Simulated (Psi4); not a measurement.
**C3H8S (2-propanethiol): M06-2X/cc-pVDZ**

Aim: the vertical ionisation energy of C3H8S (2-propanethiol) at M06-2X/cc-pVDZ, from 2 runs. 

The results are computed with Psi4 1.11.

1 further run of the same task is left out (set aside as unsound or not needed).

### Step 1. The system as given

C3H8S has 12 atoms, charge 0, and is taken as a singlet. SMILES: `CC(C)S`. The shape is that of a PBE0-D4/def2-TZVP optimisation. This is one conformer, not always the lowest.

Bond lengths: C1–C2 1.518 Å, C2–C3 1.518 Å, C2–S4 1.822 Å, C1–H5 1.090 Å, C1–H6 1.094 Å, C1–H7 1.094 Å, C2–H8 1.095 Å, C3–H9 1.095 Å, C3–H10 1.094 Å, C3–H11 1.090 Å, S4–H12 1.344 Å. Some angles: C1–C2–C3 112.3°, C1–C2–S4 111.9°, C3–C2–S4 111.9°, C1–C2–H8 109.0°, C3–C2–H8 109.0°, S4–C2–H8 102.2°, C2–C1–H5 111.4°, C2–C1–H6 110.6°, C2–C1–H7 110.4°, C2–C3–H9 110.4°.

### Step 2. Energy and forces at M06-2X/cc-pVDZ

Contents of c3h8s.dat:

```
memory 1600 MB

molecule {
  C     -0.718200     0.903300    -0.645500
  C      0.229200    -0.261600    -0.424100
  C      0.999400    -0.139100     0.877800
  S     -0.623700    -1.866000    -0.560300
  H     -1.246200     0.810700    -1.595000
  H     -1.464100     0.948900     0.153100
  H     -0.167900     1.849300    -0.642300
  H      0.939900    -0.306500    -1.256300
  H      1.569200     0.795200     0.898300
  H      0.314200    -0.130300     1.730200
  H      1.691000    -0.971700     1.009800
  H     -1.445700    -1.687500     0.488200
  units angstrom
  symmetry c1
}

set basis cc-pVDZ
set puream true
set e_convergence 1e-09
set d_convergence 1e-08
set scf_type pk
set dft_radial_points 99
set dft_spherical_points 590

e, wfn = gradient("m06-2x", return_wfn=True)
oeprop(wfn, "WIBERG_LOWDIN_INDICES", "DIPOLE", "MAYER_INDICES")
```

Started as:

```sh
$ psi4 -i c3h8s.dat -o c3h8s.out -n 1
```

c3h8s.out:

```text
[...]
  Running in c1 symmetry.
[...]
  Nuclear repulsion =  170.634559775542073
[...]
  Multiplicity = 1
[...]
  Nalpha       = 21
  Nbeta        = 21
[...]
    Number of basis functions: 100
[...]
   @RKS iter   1:  -517.00938359962856   -1.33010e-01   6.48676e-03 ADIIS/DIIS
[...]
   @RKS iter  10:  -517.24355983590010   -2.50111e-11   8.11761e-09 DIIS
[...]
    Orbital Energies [Eh]
    ---------------------
    Doubly Occupied:
       1A    -89.905844     2A    -10.581821     3A    -10.544055
       4A    -10.544032     5A     -8.250794     6A     -6.169451
       7A     -6.166880     8A     -6.162199     9A     -0.918600
      10A     -0.789458    11A     -0.783152    12A     -0.656232
      13A     -0.533241    14A     -0.510566    15A     -0.482894
      16A     -0.453748    17A     -0.446516    18A     -0.411207
      19A     -0.397868    20A     -0.364787    21A     -0.284914
[...]
  @RKS Final Energy:  -517.24355983590010
   => Energetics <=
    Nuclear Repulsion Energy =            170.6345597755420727
    One-Electron Energy =               -1047.5839039852855876
    Two-Electron Energy =                 381.1469061864711989
    DFT Exchange-Correlation Energy =     -21.4411218126278484
    Empirical Dispersion Energy =           0.0000000000000000
    VV10 Nonlocal Energy =                  0.0000000000000000
    Total Energy =                       -517.2435598359001006
[...]
  -Total Gradient:
     Atom            X                  Y                   Z
    ------   -----------------  -----------------  -----------------
       1       -0.000991816019     0.000198834063     0.000087285386
       2       -0.000318214528    -0.001646041971    -0.000659198851
       3       -0.000136687081    -0.000444645401     0.000893806700
       4       -0.000227678874     0.006654994157     0.004810208785
       5        0.002322709188     0.000666354752     0.004456889513
       6        0.003485946049     0.000057074989    -0.004129361940
       7       -0.002542968554    -0.004075639835    -0.000137279473
       8       -0.002856085124     0.000017296232     0.003221541004
       9       -0.002324701684    -0.004122194894     0.000024455679
      10        0.003692873688    -0.000057083901    -0.003963241758
      11       -0.003114931368     0.003964576996    -0.000379555400
      12        0.002996277281    -0.001167815402    -0.004177233626
[...]
 Multipole Moments:
 ------------------------------------------------------------------------------------
     Multipole            Electronic (a.u.)      Nuclear  (a.u.)        Total (a.u.)
 ------------------------------------------------------------------------------------
 L = 1.  Multiply by 2.5417464519 to convert [e a0] to [Debye]
 Dipole X            :         -1.4058216            1.5106095            0.1047879
 Dipole Y            :         -5.7829998            6.3549007            0.5719009
 Dipole Z            :         -2.3715838            2.6446530            0.2730692
 Magnitude           :                                                    0.6423534
[...]
```

Wall time 57 s (1 thread of AMD EPYC 9R45 (Zen 5), shared host); peak memory 0.91 GiB.

### Step 3. The doublet cation

Contents of calc.in:

```
memory 1600 MB

molecule {
  1 2
  C     -0.718200     0.903300    -0.645500
  C      0.229200    -0.261600    -0.424100
  C      0.999400    -0.139100     0.877800
  S     -0.623700    -1.866000    -0.560300
  H     -1.246200     0.810700    -1.595000
  H     -1.464100     0.948900     0.153100
  H     -0.167900     1.849300    -0.642300
  H      0.939900    -0.306500    -1.256300
  H      1.569200     0.795200     0.898300
  H      0.314200    -0.130300     1.730200
  H      1.691000    -0.971700     1.009800
  H     -1.445700    -1.687500     0.488200
  symmetry c1
  no_reorient
  no_com
}

set globals {
  basis                cc-pVDZ
  reference            uks
  puream               true
  e_convergence        1e-09
  d_convergence        1e-08
  scf_type             pk
  dft_radial_points    99
  dft_spherical_points 590
  maxiter              200
}

gradient("m06-2x")
```

Started as:

```sh
$ psi4 -i calc.in -o calc.out -n 1
```

calc.out:

```text
[...]
  Running in c1 symmetry.
[...]
  Nuclear repulsion =  170.634559775542044
[...]
  Multiplicity = 2
[...]
  Nalpha       = 21
  Nbeta        = 20
[...]
    Number of basis functions: 100
[...]
   @UKS iter   1:  -516.68609399476895    1.90280e-01   6.31173e-03 DIIS/ADIIS
[...]
   @UKS iter  13:  -516.90757678360319   -4.20641e-12   9.63876e-09 DIIS
[...]
   @S^2 Observed:                7.534740494E-01
[...]
    Orbital Energies [Eh]
    ---------------------
    Alpha Occupied:
       1A    -90.256030     2A    -10.809915     3A    -10.738082
       4A    -10.738060     5A     -8.594914     6A     -6.521545
       7A     -6.510156     8A     -6.507319     9A     -1.177087
      10A     -1.057359    11A     -0.978961    12A     -0.878267
      13A     -0.754860    14A     -0.737795    15A     -0.702426
      16A     -0.692756    17A     -0.643629    18A     -0.615312
      19A     -0.614785    20A     -0.602764    21A     -0.595580
    Alpha Virtual:
      22A     -0.175783    23A     -0.131530    24A     -0.068016
      25A     -0.032966    26A     -0.014885    27A     -0.002850
[...]
  @UKS Final Energy:  -516.90757678360319
   => Energetics <=
    Nuclear Repulsion Energy =            170.6345597755420442
    One-Electron Energy =               -1037.0655046475565086
    Two-Electron Energy =                 370.8002731530952474
    DFT Exchange-Correlation Energy =     -21.2769050646840014
    Empirical Dispersion Energy =           0.0000000000000000
    VV10 Nonlocal Energy =                  0.0000000000000000
    Total Energy =                       -516.9075767836031901
[...]
 Multipole Moments:
 ------------------------------------------------------------------------------------
     Multipole            Electronic (a.u.)      Nuclear  (a.u.)        Total (a.u.)
 ------------------------------------------------------------------------------------
 L = 1.  Multiply by 2.5417464519 to convert [e a0] to [Debye]
 Dipole X            :         12.0581521          -12.7110538           -0.6529017
 Dipole Y            :         46.6511393          -48.2490544           -1.5979150
 Dipole Z            :         17.2981089          -17.6303889           -0.3322799
 Magnitude           :                                                    1.7578461
[...]
  -Total Gradient:
     Atom            X                  Y                   Z
    ------   -----------------  -----------------  -----------------
       1        0.017039005143     0.004927190673     0.000821356434
       2       -0.015564856812    -0.010847505449     0.010235151984
       3        0.003217941286     0.013190164129    -0.011386212761
       4       -0.006601218564    -0.004523161081     0.004348533411
       5        0.002063691980    -0.002199185442     0.005376617273
       6        0.002815185124    -0.001686280123    -0.004171642508
       7       -0.005958227931     0.000347403186     0.000112178210
       8       -0.001610755827     0.003082066563     0.003912516907
       9       -0.000283046951    -0.003008686815     0.005111204690
      10        0.002697407111    -0.001604046216    -0.004294127189
      11       -0.005504129726     0.002391667696    -0.001348982065
      12        0.007684252542    -0.000079059242    -0.008717761056
[...]
```

Run time: 1.7 min. Hardware: 1 thread of AMD EPYC 9R45 (Zen 5), shared host; peak memory 0.91 GiB.

### Step 4. Results

Level: M06-2X/cc-pVDZ.

| quantity | value |
| --- | --- |
| singlet C3H8S: total energy | -517.24356 Eh |
| singlet C3H8S: dipole moment | 1.63 D |
| singlet C3H8S: HOMO energy | -7.75 eV |
| singlet C3H8S: LUMO energy | 1.85 eV |
| singlet C3H8S: HOMO–LUMO gap | 9.60 eV |
| singlet C3H8S: largest force on an atom | 0.422 eV/Å |
| doublet cation: total energy | -516.90758 Eh |
| doublet cation: HOMO energy (highest over α and β) | -16.21 eV |
| doublet cation: LUMO energy (lowest over α and β) | -10.35 eV |
| doublet cation: ⟨S²⟩ | 0.753 |
| doublet cation: largest force on an atom | 1.108 eV/Å |
| vertical ionisation energy (to the doublet cation) | 9.143 eV |

In words: Removing an electron at fixed nuclei costs 9.14 eV (211 kcal/mol). The largest force (singlet C3H8S) is 0.42 eV/Å: the shape isn't a stationary point for this species at this level. −ε(HOMO) before ionisation, 7.75 eV, is 1.39 eV below this ionisation energy.
